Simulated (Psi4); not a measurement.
# wB97M-V/cc-pVTZ (density fitting with def2-universal-jkfit, sweep point 3) run of H2S (hydrogen sulfide)

Aim: the vertical ionisation energy of H2S (hydrogen sulfide) at wB97M-V/cc-pVTZ (density fitting with def2-universal-jkfit, sweep point 3), from 2 runs. 

Program for the calculation: Psi4 1.11.

2 further runs of the same task are left out: 2 set aside as unsound or not needed.

## Step 1: The system as given

H2S has 3 atoms, charge 0, and is taken as a singlet. SMILES: `S`. The shape is that of a PBE0-D4/def2-TZVP optimisation.

Bond lengths: S1–H2 1.341 Å, S1–H3 1.341 Å. Angles: H2–S1–H3 92.3°.

## Step 2: A single-point energy at wB97M-V/cc-pVTZ (density fitting with def2-universal-jkfit, sweep point 3)

File calc.in:

```
memory 1.6 GB

molecule geom {
  0 1
  S      0.93635929    -0.53025715     0.46090420
  H      0.18500419     1.88537975     0.30689152
  H     -1.12136348    -1.35512260    -0.76779572
  units bohr
  symmetry c1
}

set {
  basis cc-pVTZ
  puream true
  scf_type df
  dft_radial_points 99
  dft_spherical_points 590
  df_basis_scf def2-universal-jkfit
}

energy("wb97m-v")
```

The run is started by

```
psi4 calc.in calc.out -n 1
```

calc.out:

```text
[...]
  Running in c1 symmetry.
[...]
  Nuclear repulsion =   12.899079527231992
[...]
  Multiplicity = 1
[...]
  Nalpha       = 9
  Nbeta        = 9
[...]
    Number of basis functions: 62
[...]
   @DF-RKS iter   1:  -399.33995551876740   -2.04232e-01   4.46429e-03 ADIIS/DIIS
[...]
   @DF-RKS iter   7:  -399.37857628052433   -4.89894e-09   1.56165e-07 DIIS
[...]
    Orbital Energies [Eh]
    ---------------------
    Doubly Occupied:
       1A    -89.206746     2A     -8.123145     3A     -6.033235
       4A     -6.030404     5A     -6.024782     6A     -0.860252
       7A     -0.539994     8A     -0.463384     9A     -0.358192
[...]
  @DF-RKS Final Energy:  -399.37857628052433
   => Energetics <=
    Nuclear Repulsion Energy =             12.8990795272319918
    One-Electron Energy =                -576.6914897966763647
    Two-Electron Energy =                 184.4965702268685845
    DFT Exchange-Correlation Energy =     -20.1584790672303846
    Empirical Dispersion Energy =           0.0000000000000000
    VV10 Nonlocal Energy =                  0.0757428292818833
    Total Energy =                       -399.3785762805243280
[...]
 Multipole Moments:
 ------------------------------------------------------------------------------------
     Multipole            Electronic (a.u.)      Nuclear  (a.u.)        Total (a.u.)
 ------------------------------------------------------------------------------------
 L = 1.  Multiply by 2.5417464519 to convert [e a0] to [Debye]
 Dipole X            :          1.0808943           -1.4581145           -0.3772203
 Dipole Y            :         -0.5522709            0.7450325            0.1927616
 Dipole Z            :          0.0000000            0.0000000            0.0000000
 Magnitude           :                                                    0.4236179
[...]
```

Wall time 20 s (1 thread of AMD EPYC 7B13 (Zen 3), shared host); peak memory 1.1 GiB.

## Step 3: The doublet cation at the same level

File input.inp:

```
memory 1600 mb

molecule system {
  1 2
  S      0.93635929    -0.53025715     0.46090420
  H      0.18500419     1.88537975     0.30689152
  H     -1.12136348    -1.35512260    -0.76779572
  units au
  symmetry c1
}

set basis cc-pVTZ
set reference uks
set puream true
set scf_type df
set dft_radial_points 99
set dft_spherical_points 590
set df_basis_scf def2-universal-jkfit
set maxiter 150

E, wfn = energy("wb97m-v", return_wfn=True)
```

The run is started by

```
psi4 -i input.inp -o input.out -n 1
```

input.out:

```text
[...]
  Running in c1 symmetry.
[...]
  Nuclear repulsion =   12.899079527231992
[...]
  Multiplicity = 2
[...]
  Nalpha       = 9
  Nbeta        = 8
[...]
    Number of basis functions: 62
[...]
   @DF-UKS iter   1:  -398.97422807696358    1.61495e-01   2.78125e-03 ADIIS/DIIS
[...]
   @DF-UKS iter   8:  -398.99603387245628   -1.83873e-08   2.70356e-07 DIIS
[...]
   @S^2 Observed:                7.529149929E-01
[...]
    Orbital Energies [Eh]
    ---------------------
    Alpha Occupied:
       1A    -89.610292     2A     -8.519985     3A     -6.437326
       4A     -6.425659     5A     -6.422546     6A     -1.226910
       7A     -0.873847     8A     -0.804836     9A     -0.741076
    Alpha Virtual:
      10A     -0.189725    11A     -0.169077    12A      0.002902
      13A      0.011543    14A      0.066631    15A      0.076075
      16A      0.085826    17A      0.096843    18A      0.103721
      19A      0.189704    20A      0.253828    21A      0.399780
      22A      0.445125    23A      0.606668    24A      0.636234
      25A      0.670683    26A      0.706123    27A      0.971569
[...]
  @DF-UKS Final Energy:  -398.99603387245628
   => Energetics <=
    Nuclear Repulsion Energy =             12.8990795272319918
    One-Electron Energy =                -570.0121453974880978
    Two-Electron Energy =                 178.0559788607347400
    DFT Exchange-Correlation Energy =     -20.0116867696534300
    Empirical Dispersion Energy =           0.0000000000000000
    VV10 Nonlocal Energy =                  0.0727399067185613
    Total Energy =                       -398.9960338724562803
[...]
 Multipole Moments:
 ------------------------------------------------------------------------------------
     Multipole            Electronic (a.u.)      Nuclear  (a.u.)        Total (a.u.)
 ------------------------------------------------------------------------------------
 L = 1.  Multiply by 2.5417464519 to convert [e a0] to [Debye]
 Dipole X            :          0.8852237           -1.4581145           -0.5728908
 Dipole Y            :         -0.4523231            0.7450325            0.2927094
 Dipole Z            :          0.0000000            0.0000000            0.0000000
 Magnitude           :                                                    0.6433371
[...]
```

It took 27 s on 1 thread of AMD EPYC 7B13 (Zen 3), shared host; peak memory 1 GiB.

## Step 4: Outcome

At wB97M-V/cc-pVTZ (density fitting with def2-universal-jkfit, sweep point 3):

| quantity | value |
| --- | --- |
| singlet H2S: total energy | -399.37858 Eh |
| singlet H2S: dipole moment | 1.08 D |
| singlet H2S: HOMO energy | -9.75 eV |
| singlet H2S: LUMO energy | 2.38 eV |
| singlet H2S: HOMO–LUMO gap | 12.13 eV |
| doublet cation: total energy | -398.99603 Eh |
| doublet cation: HOMO energy (highest over α and β) | -20.17 eV |
| doublet cation: LUMO energy (lowest over α and β) | -11.00 eV |
| doublet cation: ⟨S²⟩ | 0.753 |
| vertical ionisation energy (to the doublet cation) | 10.410 eV |

In words: The vertical ionisation energy comes to 10.41 eV (240 kcal/mol). The negative HOMO energy of the first species, 9.75 eV, lies 0.66 eV below that difference.
